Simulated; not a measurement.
We consider fcc Pb, described by PBE (PAW).

A relaxed, unreconstructed slab of the (211) face has 12 atoms, two equal faces of 31.135 Å² each and an energy of -142875.8070 eV. A bulk cell of 6 atoms with the same orientation and in-plane k mesh has -71438.4842 eV. Energies are extrapolated to zero smearing.

Settings: plane-wave cutoff 500 eV, 6×16×1 k mesh (along the axes of the cell as run), Fermi–Dirac smearing 0.1 eV, scalar-relativistic PAW data made under PBE.

Worked out: γ = (E_slab − N E_bulk per atom)/2A = [-142875.8070 − 12 × (-71438.4842/6)]/(2 × 31.135) = 0.0187 eV/Å². With 16.022 J/m² per eV/Å² this is 0.30 J/m², or 0.58 eV per surface cell and face.

The program is a quantum-chemistry and plane-wave code.
